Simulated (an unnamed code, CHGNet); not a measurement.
# Zn3P2 (P4₂/nmc, No. 137): properties by level of theory

| level (code) | equilibrium lattice constant a (Å) | c axis length (Å) |
|---|---|---|
| CHGNet-r²SCAN (CHGNet) | 7.970 | 11.460 |
| LDA (unnamed code) | 7.888 | 11.119 |
| PBE (unnamed code) | 8.112 | 11.449 |
| PBE-D4 (unnamed code) | 8.003 | 11.284 |
| r²SCAN+rVV10 (unnamed code) | 7.998 | 11.287 |

Caveats: the relaxation could not lower the start's symmetry, so the cell can be a saddle point above a distorted one (CHGNet-r²SCAN, LDA, PBE, PBE-D4, r²SCAN+rVV10). The unnamed code's density-functional and Hartree–Fock values are scalar-relativistic unless marked +SOC, with PAW data made under PBE.

Computed values are for the static lattice.

The unnamed code is a first-principles code.
